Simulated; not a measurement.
Harmonic frequencies (cm⁻¹) at PBE0-D4/def2-TZVP from the program: 205, 232, 300, 367, 385, 438, 575, 652, 672, 909, 950, 1074, 1193, 1290, 1331, 1633, 1751, 2640, 3196, 3566, 3683.

Each molecule was computed in one conformer, which needn't be the lowest.

**Question.** Which molecule is it?
A. `NC(=S)CF`
B. `[SiH3]NP`
C. `N/C=C(/F)S`
D. `N/C(Cl)=C\O`

**Answer.** C.

Wall times of runs on species here: PBE0-D4/def2-TZVP vibrational analysis (4 runs), 99 s to 3.3 min each. They ran on 2 threads of Arm Neoverse V1. Shared hosts; development build.
